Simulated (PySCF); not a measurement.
Gas-phase reaction: 2 Al(CH3)2OH ⇌ Al2H6 + 2 CH3CHO (ethanal)

Computed with PySCF and rigid-rotor harmonic-oscillator thermochemistry at 1 bar. † marks an energy on the PBE0/def2-TZVP geometry and frequencies; other levels use their own. CCSD(T) freezes the core. 6-31G* has spherical d functions here. All species are closed-shell singlets. Methyl groups turn as free rotors in Al(CH3)2OH. Al(CH3)2OH, Al2H6: computed as isolated molecules; such fragments, hydroxides, amides, oligomers or adducts are transient or little studied in the gas. CCSD(T) isn't extrapolated to the basis-set limit. The harmonic model lacks anharmonicity and excited electronic states, which grow with temperature; levels with a mode under 35 cm⁻¹ are left out. Internal rotation in CH3CHO (ethanal) is treated as a harmonic vibration of one conformer, which makes the entropy rough.

ΔH° and ΔS° at 298 K: CCSD(T)/def2-SVP† 426 kJ, 109 J/K; HF/6-31G* 400 kJ, 112 J/K; HF/def2-TZVP† 448 kJ, 109 J/K; PBE/def2-TZVP† 481 kJ, 109 J/K; PBE0/def2-QZVP† 518 kJ, 109 J/K.

Question: With the heat capacities included, give log10 K (1 bar) at 500, 600, 1600, 1800, 2500 K from CCSD(T)/def2-SVP†, HF/6-31G*, HF/def2-TZVP†, PBE/def2-TZVP†, PBE0/def2-QZVP†.

Answer: 
| T (K) | CCSD(T)/def2-SVP† | HF/6-31G* | HF/def2-TZVP† | PBE/def2-TZVP† | PBE0/def2-QZVP† |
|---|---|---|---|---|---|
| 500 | -38.9 | -36.0 | -41.2 | -44.6 | -48.5 |
| 600 | -31.6 | -29.1 | -33.4 | -36.3 | -39.6 |
| 1600 | -8.4 | -7.5 | -9.1 | -10.2 | -11.4 |
| 1800 | -6.9 | -6.0 | -7.5 | -8.4 | -9.5 |
| 2500 | -3.3 | -2.6 | -3.7 | -4.4 | -5.2 |
